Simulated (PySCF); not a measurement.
What builds the first ionisation energy along the halogens

All values are computed (PySCF 2.14, energy differences of UHF-based or UKS calculations, no spin-orbit coupling). Each column adds one step, in eV (sums use unrounded values): valence MP2, valence CCSD, valence triples, then the next inner shell at CCSD(T) (F 1s, Cl 2s 2p, Br 3s 3p 3d, At 5s 5p 5d). References (NIST) marked * lie between the lowest fine-structure levels; the others compare directly ((s) semi-empirical, (t) theoretical).

| element | UHF | + MP2 | + CCSD | + (T) | + inner shell | sum | reference |
| --- | --- | --- | --- | --- | --- | --- | --- |
| F [He] 2s2 2p5 → [He] 2s2 2p4 (x2c-TZVPPall, spin-free X2C) | 15.641 | 1.554 | -0.102 | 0.042 | 0.008 | 17.143 | 17.427 |
| Cl [Ne] 3s2 3p5 → [Ne] 3s2 3p4 (x2c-TZVPPall, spin-free X2C) | 11.759 | 0.944 | -0.038 | 0.037 | 0.006 | 12.707 | 12.974 |
| Br [Ar] 3d10 4s2 4p5 → [Ar] 3d10 4s2 4p4 (x2c-TZVPPall, spin-free X2C) | 10.722 | 0.817 | 0.002 | 0.034 | 0.024 | 11.599 | 11.844 |
| At [Xe] 4f14 5d10 6s2 6p5 → [Xe] 4f14 5d10 6s2 6p4 (x2c-TZVPPall, spin-free X2C) | 8.989 | 0.677 | 0.034 | 0.030 | 0.064 | 9.795 | 9.318 * |

What remains against the references is mostly basis incompleteness and, for starred values, spin-orbit coupling.

These are valence bases, so the inner-shell step is incomplete.
